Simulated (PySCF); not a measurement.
# PN (phosphorus nitride) at PBE/STO-6G

Aim: the energy change on altering one bond length of PN (phosphorus nitride) at PBE/STO-6G, from 2 runs. The job is set up through a Python script.

The calculation is run with PySCF 2.14.0.

14 further runs of the same task are left out: 4 that didn't finish, 10 set aside as unsound or not needed.

### Step 1. The structure to begin with

The species is PN (2 atoms), meant as a singlet with charge 0. SMILES: `N#P`. Geometry: the measured bond length.

Bond lengths: N1–P2 1.491 Å.

### Step 2. A single-point energy at PBE/STO-6G

calc.py reads:

```python
from pyscf import gto, dft

system = gto.M(
    atom='N 0.000000 0.000000 0.000000; P 0.000000 0.000000 1.490866',
    charge=0,
    max_memory=1860,
    basis='sto-6g',
    verbose=3,
)

mf = dft.RKS(system)
mf.xc = 'pbe'
mf.conv_tol = 1e-10
mf.grids.level = 5
mf.kernel()
if not mf.converged:
    mf = mf.newton().run(mf.mo_coeff, mf.mo_occ)

e_tot = mf.e_tot
print(f'total energy: {e_tot:.8f} hartree')
```

Launch:

```
$ OMP_NUM_THREADS=1 python calc.py
```

Standard output:

```text
converged SCF energy = -394.42913772848
total energy: -394.42913773 hartree
```

Wall time 1.7 s (1 thread of Arm Neoverse V1, shared host); peak memory 0.16 GiB.

### Step 3. The distorted shape

input.py reads:

```python
from pyscf import gto, dft

mol = gto.M(
    atom='''
N      0.000000     0.000000    -0.563392
P      0.000000     0.000000     2.817328
''',
    verbose=4,
    unit='bohr',
    basis='sto-6g',
    max_memory=1860,
    spin=0,
)

ks = dft.RKS(mol, xc='pbe')
ks.grids.level = 5
ks.conv_tol = 1e-10
ks.kernel()
if not ks.converged:
    ks = ks.newton().run(ks.mo_coeff, ks.mo_occ)

e_final = ks.e_tot
print('E = %.10f Eh' % e_final)
```

Launch:

```
$ OMP_NUM_THREADS=1 python input.py
```

Standard output:

```text
PySCF version 2.14.0

[INPUT] num. atoms = 2
[INPUT] num. electrons = 22
[INPUT] charge = 0
[INPUT] spin (= nelec alpha-beta = 2S) = 0
[INPUT] symmetry False subgroup None
[INPUT] Mole.unit = bohr
[INPUT] Symbol           X                Y                Z      unit          X                Y                Z       unit  Magmom
[INPUT]  1 N      0.000000000000   0.000000000000  -0.298134207215 AA    0.000000000000   0.000000000000  -0.563392000000 Bohr   0.0
[INPUT]  2 P      0.000000000000   0.000000000000   1.490865773287 AA    0.000000000000   0.000000000000   2.817328000000 Bohr   0.0

nuclear repulsion = 31.0584727513666
number of shells = 8
number of NR pGTOs = 84
number of NR cGTOs = 14
basis = sto-6g
ecp = {}

[... 60 lines left out ...]
converged SCF energy = -394.378050943762
E = -394.3780509438 Eh
```

It took 1.9 s on 1 thread of Arm Neoverse V1, shared host; peak memory 0.16 GiB.

### Step 4. Outcome

Level: PBE/STO-6G.

| quantity | value |
| --- | --- |
| first shape: total energy | -394.42914 Eh |
| first shape: dipole moment | 1.96 D |
| first shape: HOMO energy | -3.89 eV |
| first shape: LUMO energy | 1.18 eV |
| first shape: HOMO–LUMO gap | 5.07 eV |
| distorted shape: total energy | -394.37805 Eh |
| distorted shape: dipole moment | 1.77 D |
| distorted shape: HOMO energy | -3.52 eV |
| distorted shape: LUMO energy | 0.13 eV |
| distorted shape: HOMO–LUMO gap | 3.65 eV |
| energy change with the N1–P2 bond stretched from 1.491 to 1.789 Å | 1.390 eV |

**Reading.** With the N1–P2 bond stretched from 1.491 to 1.789 Å the energy rises by 1.39 eV (32 kcal/mol). The first shape isn't relaxed at this level, so the change isn't measured from a minimum. The minimal basis adds a large error of its own.
